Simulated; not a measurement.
A nudged elastic band was laid between two geometries of C$_{3}$H$_{6}$ClFO (12 atoms, charge 0, multiplicity 1).

Method: RKS PBE0-D4/STO-3G.

```json
{
 "movable images": "5",
 "climbing image": "yes",
 "spring": "5.0 eV/Å²",
 "optimiser": "quadratic models (default)",
 "start path": "IDPP",
 "force threshold": "0.05 eV/Å",
 "iteration limit": "60",
 "end points": "relaxed"
}
```

Initial state:

```xyz
12
Properties=species:S:1:pos:R:3
C -1.904 0.076 -0.049
O -0.635 -0.170 0.630
C 0.422 -0.104 -0.365
F 0.368 -1.203 -1.231
C 1.775 -0.137 0.430
Cl 2.066 1.456 1.270
H -2.123 -0.687 -0.822
H -1.931 1.075 -0.529
H -2.688 0.032 0.724
H 0.363 0.846 -0.966
H 1.747 -0.926 1.201
H 2.618 -0.312 -0.258
```

Final state:

```xyz
12
Properties=species:S:1:pos:R:3
C -1.869 0.369 -0.133
O -0.603 0.304 0.592
C 0.410 -0.179 -0.334
F 0.146 -1.484 -0.750
C 1.781 -0.086 0.422
Cl 1.825 -1.226 1.844
H -2.184 -0.621 -0.518
H -1.823 1.076 -0.986
H -2.624 0.726 0.586
H 0.478 0.490 -1.241
H 2.610 -0.361 -0.251
H 1.930 0.938 0.803
```

What changes between the two ends?

No bond is made or broken. The dihedral O2–C3–C5–Cl6 goes from -73 to 65°.

What energy profile does the band end with?

The forces met the threshold. The highest image is number 3 of 0 to 6, 0.139 eV above the first end and 0.112 eV above the last; the last end lies 0.027 eV above the first. A vibrational analysis at the climbing image gives one clearly imaginary mode, 80i cm⁻¹: a first-order saddle point. Limits of this set-up: minimal basis.

| image | path coordinate (Å) | energy (eV) | dihedral O2–C3–C5–Cl6 (°) |
| --- | --- | --- | --- |
| 0 | 0.00 | 0.000 | -73 |
| 1 | 0.73 | 0.029 | -52 |
| 2 | 1.47 | 0.099 | -28 |
| 3 | 2.20 | 0.139 | -2 |
| 4 | 2.90 | 0.109 | 22 |
| 5 | 3.60 | 0.052 | 45 |
| 6 | 4.30 | 0.027 | 65 |

What is the geometry of the highest image?


```xyz
12
Properties=species:S:1:pos:R:3
C -1.876 0.332 -0.144
O -0.630 0.193 0.608
C 0.405 -0.195 -0.334
F 0.165 -1.474 -0.848
C 1.797 -0.189 0.418
Cl 1.687 0.343 2.159
H -2.179 -0.614 -0.633
H -1.806 1.120 -0.920
H -2.651 0.619 0.587
H 0.451 0.533 -1.193
H 2.209 -1.214 0.416
H 2.505 0.491 -0.082
```

What are the harmonic wavenumbers there?

80i, 118, 168, 197, 322, 355, 534, 599, 821, 937, 1046, 1116, 1191, 1197, 1230, 1263, 1293, 1400, 1427, 1476, 1594, 1621, 1656, 1682, 3222, 3289, 3388, 3441, 3501, 3514 cm⁻¹.

Run time: 120 s on 1 CPU thread of a shared host.
